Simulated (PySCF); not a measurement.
N-methylacrylamide, C₄H₇NO.
SMILES with atom numbers: `[CH2:1]=[CH:2][C:3](=[O:4])[NH:5][CH3:6]` (hydrogens: H7, H8 on C1; H9 on C2; H10 on N5; H11, H12, H13 on C6)

Computed with PySCF at CAM-B3LYP/def2-SVPD, non-relativistic, on one gas-phase PBE0-D3(BJ)/def2-SVP geometry that isn't relaxed in the solvent. The solvent is an IEF-PCM continuum (Bondi radii, 1.10 Å for H, scaled by 1.2). Specific hydrogen bonds and non-electrostatic terms are outside this model.

Gas phase at CAM-B3LYP/def2-SVPD: HOMO -8.84 eV, LUMO 0.06 eV, dipole 3.64 D.

Task: What does the continuum do to the energy, the frontier levels and the dipole at CAM-B3LYP/def2-SVPD in dichloromethane and dimethylsulfoxide?

Result: 
```json
{"solvent": "dichloromethane", "ε": "8.93", "E(solvent) − E(gas) (kJ/mol)": "-29.90", "polarisation term (kJ/mol)": "-36.76", "distortion of the solute (kJ/mol)": "6.86", "HOMO (eV)": "-8.81", "LUMO (eV)": "0.06", "dipole (D)": "4.89"}
{"solvent": "dimethylsulfoxide", "ε": "46.83", "E(solvent) − E(gas) (kJ/mol)": "-35.39", "polarisation term (kJ/mol)": "-45.27", "distortion of the solute (kJ/mol)": "9.88", "HOMO (eV)": "-8.81", "LUMO (eV)": "0.05", "dipole (D)": "5.16"}
```

The polarisation term is half the interaction of the solute with the surface charges that it induces; the rest is the cost of distorting the solute's density. The sum is the electrostatic part of solvation alone. From dichloromethane to dimethylsulfoxide the lowering changes by a factor 1.18, Onsager's factor (ε − 1)/(2ε + 1) by 1.15 and ε itself by 5.2.

Task: Which radius a makes the point-dipole formula ΔE = −[(ε − 1)/(2ε + 1)]·μ²/a³ give the value in dimethylsulfoxide, with the gas-phase dipole?

Result: μ = 1.431 au and |ΔE| = 0.01348 Eh give a = 2.22 Å; the farthest nucleus lies 3.58 Å from the centroid of the nuclei, so such a sphere wouldn't even hold the nuclei. The formula assumes a rigid point dipole at the centre of a sphere.

Task: How does the static polarisability (CAM-B3LYP/def2-SVPD, frozen core, with the continuum's full static response) change?

Result: 
```json
{"medium": "gas", "isotropic (au)": "62.9", "principal values (au)": "42.7, 58.3, 87.8", "⟨r²⟩ of the electrons (bohr²)": "664.7"}
{"medium": "dichloromethane", "isotropic (au)": "80.5", "principal values (au)": "54.6, 75.2, 111.7", "⟨r²⟩ of the electrons (bohr²)": "663.6"}
{"medium": "dimethylsulfoxide", "isotropic (au)": "84.1", "principal values (au)": "57.6, 78.6, 116.0", "⟨r²⟩ of the electrons (bohr²)": "663.5"}
```

The isotropic value in dimethylsulfoxide is 1.34 times the gas-phase one; no cavity-field correction is applied. ⟨r²⟩ is taken about the centre of nuclear charge.

Conformer computed: `[CH2:1]=[CH:2][C:3](=[O:4])[NH:5][CH3:6]`: C1–C2–C3–O4 -1°, C2–C3–N5–C6 180°.

Run times: 3 timed runs behind this (TDDFT CAM-B3LYP/def2-SVPD; inputs of 13 atoms) took 31 to 36 s of wall time each, on one thread of AMD EPYC 7R43. The hosts were shared, so the times are rough.
